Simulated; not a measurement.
Results of RPBE (PAW) for cubic perovskite KNbO₃ (cubic high-temperature phase).

Run with plane-wave cutoff 520 eV, 8×8×8 k mesh, Fermi–Dirac smearing 0.01 eV, no spin polarisation, scalar-relativistic PAW data made under PBE.

A third-order Birch–Murnaghan fit to the energies gives V0 = 13.369 Å³/atom, B0 = 162 GPa, B′ = 4.5.

| V (Å³/atom) | P (GPa) |
|---|---|
| 12.567 | 11.57 |
| 12.835 | 7.28 |
| 13.102 | 3.44 |
| 13.369 | 0.00 |
| 13.637 | (withheld) |
| 13.904 | (withheld) |
| 14.171 | (withheld) |

Q: Estimate the withheld pressures from this fit; the answers are the runs' own values.

A: 
- 13.637, P (GPa): -3.08
- 13.904, P (GPa): -5.83
- 14.171, P (GPa): -8.29

The formula P = (3/2) B0 (x^(7/3) − x^(5/3)) [1 + (3/4)(B′ − 4)(x^(2/3) − 1)] with x = V0/V meets the computed pressures within 0.05 GPa when these rounded values are put in.

Note: the relaxation could not lower the start's symmetry, so the cell can be a saddle point above a distorted one.

Computed values are for the static lattice.

The result took very roughly 50 core-seconds.
